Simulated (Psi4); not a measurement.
**wB97X-D/cc-pVQZ (sweep point 6) run of BF (SMILES [B]F)**

What is the vertical electron affinity of BF at wB97X-D/cc-pVQZ (sweep point 6)? 

Program for the calculation: Psi4 1.11.

## (1) The structure to begin with

BF has 2 atoms, charge 0, and is taken as a singlet. SMILES: `[B]F`. Geometry: relaxed at PBE0-D4/def2-TZVP.

Bond lengths: B1–F2 1.263 Å.

## (2) A single-point energy at wB97X-D/cc-pVQZ (sweep point 6)

Contents of bf.py:

```python
import psi4

psi4.set_memory('1600 MB')
psi4.set_num_threads(1)
psi4.core.set_output_file('psi4.out', False)

geom = psi4.geometry("""
B      0.00000000     0.00000000    -0.01766894
F      0.00000000     0.00000000     2.36922523
units bohr
symmetry c1
""")

psi4.set_options(dict(puream=True, scf_type='pk', dft_radial_points=99, dft_spherical_points=590))

E, wfn = psi4.energy("wb97x-d/cc-pVQZ", return_wfn=True)
print(f'total energy {E:.8f} hartree = {E * 27.211386:.5f} eV')
```

Started as:

```console
$ python bf.py
```

psi4.out:

```text
[...]
  Running in c1 symmetry.
[...]
  Nuclear repulsion =   18.852951490513714
[...]
  Multiplicity = 1
[...]
  Nalpha       = 7
  Nbeta        = 7
[...]
    Number of basis functions: 110
[...]
   @RKS iter   1:  -124.65759001408179   -5.85154e-01   2.82791e-03 DIIS/ADIIS
[...]
   @RKS iter   7:  -124.68389878090559   -4.54542e-08   2.49292e-07 DIIS
[...]
    Orbital Energies [Eh]
    ---------------------
    Doubly Occupied:
       1A    -24.891875     2A     -6.960080     3A     -1.402660
       4A     -0.713480     5A     -0.621225     6A     -0.621225
       7A     -0.366678
[...]
  @RKS Final Energy:  -124.68389878090559
   => Energetics <=
    Nuclear Repulsion Energy =             18.8529514905137141
    One-Electron Energy =                -208.9722014628653142
    Two-Electron Energy =                  75.5791045541600823
    DFT Exchange-Correlation Energy =     -10.1437514439542138
    Empirical Dispersion Energy =          -0.0000019187598547
    VV10 Nonlocal Energy =                  0.0000000000000000
    Total Energy =                       -124.6838987809055936
[...]
 Multipole Moments:
 ------------------------------------------------------------------------------------
     Multipole            Electronic (a.u.)      Nuclear  (a.u.)        Total (a.u.)
 ------------------------------------------------------------------------------------
 L = 1.  Multiply by 2.5417464519 to convert [e a0] to [Debye]
 Dipole X            :          0.0000000            0.0000000            0.0000000
 Dipole Y            :         -0.0000000            0.0000000           -0.0000000
 Dipole Z            :          0.0817209            0.3254674            0.4071884
 Magnitude           :                                                    0.4071884
[...]
```

The script printed:

```text
total energy -124.68389878 hartree = -3392.82170 eV
```

Run time: 12 s. Hardware: 1 thread of Intel Xeon at 2.70GHz, shared host; peak memory 0.7 GiB.

## (3) The doublet anion, same level

Contents of calc.py:

```python
import psi4

psi4.set_memory('1600 MB')
psi4.set_num_threads(1)
psi4.set_output_file('bf.out', False)

molecule = psi4.geometry("""
-1 2
B      0.00000000     0.00000000    -0.01766894
F      0.00000000     0.00000000     2.36922523
units au
symmetry c1
""")

psi4.set_options({
    'basis': 'cc-pVQZ',
    'reference': 'uks',
    'puream': True,
    'scf_type': 'pk',
    'dft_radial_points': 99,
    'dft_spherical_points': 590,
    'maxiter': 100,
})

E = psi4.energy("wb97x-d")
print('E =', round(E, 9))
```

Started as:

```console
$ python calc.py
```

bf.out:

```text
[...]
  Running in c1 symmetry.
[...]
  Nuclear repulsion =   18.852951490513714
[...]
  Multiplicity = 2
[...]
  Nalpha       = 8
  Nbeta        = 7
[...]
    Number of basis functions: 110
[...]
   @UKS iter   1:  -124.53368388535576   -4.61248e-01   4.02597e-03 DIIS/ADIIS
[...]
   @UKS iter   9:  -124.63659631485406   -4.05719e-08   2.00688e-07 DIIS
[...]
   @S^2 Observed:                7.540328099E-01
[...]
    Orbital Energies [Eh]
    ---------------------
    Alpha Occupied:
       1A    -24.605682     2A     -6.648187     3A     -1.126356
       4A     -0.443812     5A     -0.357811     6A     -0.351293
       7A     -0.108361     8A      0.064400
    Alpha Virtual:
       9A      0.262280    10A      0.319199    11A      0.408092
      12A      0.412329    13A      0.427699    14A      0.568994
      15A      0.570694    16A      0.579010    17A      0.645576
      18A      0.647750    19A      0.675400    20A      0.926325
      21A      0.934625    22A      0.939510    23A      1.097872
      24A      1.125397    25A      1.130863    26A      1.307999
[...]
  @UKS Final Energy:  -124.63659631485406
   => Energetics <=
    Nuclear Repulsion Energy =             18.8529514905137141
    One-Electron Energy =                -212.8384522415560696
    Two-Electron Energy =                  79.5976943239302273
    DFT Exchange-Correlation Energy =     -10.2487879689820662
    Empirical Dispersion Energy =          -0.0000019187598547
    VV10 Nonlocal Energy =                  0.0000000000000000
    Total Energy =                       -124.6365963148540601
[...]
 Multipole Moments:
 ------------------------------------------------------------------------------------
     Multipole            Electronic (a.u.)      Nuclear  (a.u.)        Total (a.u.)
 ------------------------------------------------------------------------------------
 L = 1.  Multiply by 2.5417464519 to convert [e a0] to [Debye]
 Dipole X            :          0.0000000            0.0000000            0.0000000
 Dipole Y            :         -0.0000000            0.0000000           -0.0000000
 Dipole Z            :          1.6892841            0.3254674            2.0147516
 Magnitude           :                                                    2.0147516
[...]
```

On the terminal:

```text
E = -124.636596315
```

Wall time 18 s (1 thread of Intel Xeon at 2.70GHz, shared host); peak memory 0.7 GiB.

## (4) Results

At wB97X-D/cc-pVQZ (sweep point 6):

| quantity | value |
| --- | --- |
| singlet BF: total energy | -124.68390 Eh |
| singlet BF: dipole moment | 1.03 D |
| singlet BF: HOMO energy | -9.98 eV |
| singlet BF: LUMO energy | 0.84 eV |
| singlet BF: HOMO–LUMO gap | 10.82 eV |
| singlet BF: dispersion energy | -0.01 kJ/mol |
| doublet anion: total energy | -124.63660 Eh |
| doublet anion: HOMO energy (highest over α and β) | 1.75 eV |
| doublet anion: LUMO energy (lowest over α and β) | 7.14 eV |
| doublet anion: dispersion energy | -0.01 kJ/mol |
| doublet anion: ⟨S²⟩ | 0.754 |
| vertical electron affinity (to the doublet anion) | -1.287 eV |

What this shows: The anion lies 1.29 eV (30 kcal/mol) above the neutral: the electron isn't bound at this level, and such a value depends on the basis. Without diffuse functions anions come out too high. The HOMO (doublet anion) lies at positive energy, 1.75 eV; only total energies tell whether the electron is bound.
